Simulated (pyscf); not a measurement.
A first-order saddle from PySCF, ωB97X-D3(BJ)/def2-SVP:

```
Ti
O 1 1.7581
H 2 0.9637 1 129.70
O 1 1.7858 2 113.49 3 98.76
H 4 0.9651 1 121.64 2 -72.11
O 1 1.9449 2 117.54 3 -101.95
H 6 1.1872 1 171.39 2 162.21
H 7 1.0913 6 135.41 1 107.02
Si 6 1.7324 7 75.27 8 0.74
H 9 1.4788 6 120.03 7 -83.52
H 9 1.4832 10 116.93 8 -92.86
O 9 1.8009 10 100.80 8 160.88
H 12 0.9639 9 122.90 10 101.48
Cl 1 2.2355 2 98.49 3 -3.13
```

Surface: singlet, charge 0. Lowest wavenumbers (cm⁻¹): 1552i, 61, 74, 82, 128.

**Question.** Name the species on either side of this saddle.

**Answer.** HO–SiH₃ + HO–Ti(OH)(OH)–Cl ⇌ HO–SiH₂–O–Ti(OH)(OH)–Cl + H₂, a multi-bond step read from left to right: H–O, O–Ti, H–Si broken and O–Ti, H–H, O–Si formed. At ωB97M-D3(BJ)/def2-TZVP it lies +19.1 kcal/mol from the left side and +46.9 kcal/mol from the right (each side as separated species at their lowest minima found). On the reactant side the descent ends in an adduct with a O–Ti, O–Si contact, 10.2 kcal/mol under the separated species and 25.3 kcal/mol under the saddle at ωB97X-D3(BJ)/def2-TZVP. On the product side the descent ends in an adduct with a Si–Ti contact (not fully relaxed), 0.3 kcal/mol over the separated species and 45.5 kcal/mol under the saddle at ωB97X-D3(BJ)/def2-TZVP. What is counted as formed (O–Ti, O–Si) is already present as a longer contact in the reactant adduct; forming that adduct is a step of its own. At the saddle there is also a short H–Si contact that neither side keeps. At ωB97X-D3(BJ)/def2-TZVP the barrier from the zero used here is 15.1 kcal/mol. The same reactants have a lower exit, to HO–Ti(OH)(OH)–O–SiH₃ + HCl (barrier +6.4 kcal/mol at ωB97M-D3(BJ)/def2-TZVP, against +19.1 kcal/mol here). One saddle was located; it need not be the lowest between these sides.
